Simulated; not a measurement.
# The cluster Na₂Cl₂: reading failed and doubtful runs

2 inputs were typed for the cluster Na₂Cl₂. Each is run as it stands; the log then has to tell whether the result can be used.

Program: an electronic-structure code, Gaussian basis. Level of theory: the settings change from run to run. These are calculated values, not measurements.

1 further run of the same task is left out (set aside as unsound or not needed). Runs told in other sessions of the task aren't counted.

**1. The relaxed structure**

An earlier PBE0-D4 in a triple-zeta def2 set relaxation fixed the geometry.

4 atoms, charge 0, spin multiplicity 1.

Atoms are counted from 1 here; the program's logs count them from 0.

Bond lengths: Na1–Cl3 2.531 Å, Na1–Cl4 2.532 Å, Na2–Cl3 2.532 Å, Na2–Cl4 2.531 Å. Angles: Cl3–Na1–Cl4 101.9°, Cl3–Na2–Cl4 101.9°, Na1–Cl3–Na2 78.1°, Na1–Cl4–Na2 78.1°.

**2. Input 1**

File in.yaml:

```yaml
crystal:
  periodic: [false, false, false]
  atoms:
    - {symbol: Na, position_ang: [0.019315, 1.450480, -0.662655]}
    - {symbol: Na, position_ang: [-0.019239, -1.450349, 0.663162]}
    - {symbol: Cl, position_ang: [1.927021, 0.140274, 0.361578]}
    - {symbol: Cl, position_ang: [-1.927096, -0.140405, -0.362095]}
basis:
  gaussian: {orbitals: def2-TZVP}
total_charge: 1
magnetization: {spin_polarized: true, initial_magnetization: 1}
hamiltonian: {xc: {name: TPSS}}
scf: {omitted_lower_state_checks: [starts]}
```

On the command line:

```console
$ dft run in.yaml --threads 4 --pin off --events-out ev --progress --plain --max-ram 3916MiB
```

Standard output:

```text
Error: YAML parse error: error: line 12 column 19: hamiltonian.xc: no functional is named "TPSS"; the names, which are not case-sensitive, are SVWN5, SPW92, PBE, PBE0, PBEsol, revPBE, revPBE0, RPBE, rPW86-PBE, HSE06, wPBEh, LC-wPBE, HISS, HF, BLYP, B3LYP, B3LYP5, BHLYP, CAM-B3LYP, r2SCAN, r2SCANh, r2SCAN0, r2SCAN50, B97, wB97, wB97X, wB97X-V, B97M-V, wB97M-V, B2PLYP, B2GP-PLYP, PBE0-DH, PBE-QIDH
  --> <input>:12:19
   |
10 | total_charge: 1
11 | magnetization: {spin_polarized: true, initial_magnetization: 1}
12 | hamiltonian: {xc: {name: TPSS}}
   |                   ^ hamiltonian.xc: no functional is named "TPSS"; the names, which are not case-sensitive, are SVWN5, SPW92, PBE, PBE0, PBEsol, revPBE, revPBE0, RPBE, rPW86-PBE, HSE06, wPBEh, LC-wPBE, HISS, HF, BLYP, B3LYP, B3LYP5, BHLYP, CAM-B3LYP, r2SCAN, r2SCANh, r2SCAN0, r2SCAN50, B97, wB97, wB97X, wB97X-V, B97M-V, wB97M-V, B2PLYP, B2GP-PLYP, PBE0-DH, PBE-QIDH
13 | scf: {omitted_lower_state_checks: [starts]}
   |
```

It took 0.05 s on 4 threads of Arm Neoverse V1, shared host.

Diagnosis: The program refused the input. The method's name isn't one that the program takes here. It also asks for charge 1 and multiplicity 2, another species or state than the molecule above. Cure: name a functional that the program knows, and set charge and spin to those of the species named.

**3. Input 2**

File in.yaml:

```yaml
crystal:
  periodic: [false, false, false]
  atoms:
    - {symbol: Na, position_ang: [0.019315, 1.450480, -0.662655]}
    - {symbol: Na, position_ang: [-0.019239, -1.450349, 0.663162]}
    - {symbol: Cl, position_ang: [1.927021, 0.140274, 0.361578]}
    - {symbol: Cl, position_ang: [-1.927096, -0.140405, -0.362095]}
basis:
  gaussian: {orbitals: cc-pVTZ-DK}
magnetization: {spin_polarized: true, initial_magnetization: 1}
hamiltonian: {xc: {name: wB97X}}
scf: {omitted_lower_state_checks: [starts]}
```

Launched as before.

Standard output:

```text
Error: a molecule whose nuclei and cores have a total charge of 56 cannot have a net charge of 0 together with 1 unpaired electrons
```

It took 0.05 s on 4 threads of Arm Neoverse V1, shared host.

Diagnosis: Refused before any calculation. The number of unpaired electrons doesn't fit the electron count. Cure: make charge and initial_magnetization agree: an even electron count takes an even number of unpaired electrons.

**4. How the tries ended**

```
input             level    ended                                                            cause    time
    1    TPSS/def2-TZVP  refused          the method's name isn't one that the program takes here  0.05 s
    2  wB97X/cc-pVTZ-DK  refused  the number of unpaired electrons doesn't fit the electron count  0.05 s
```

**Reading.** 2 refused. A refusal costs next to no computing time.
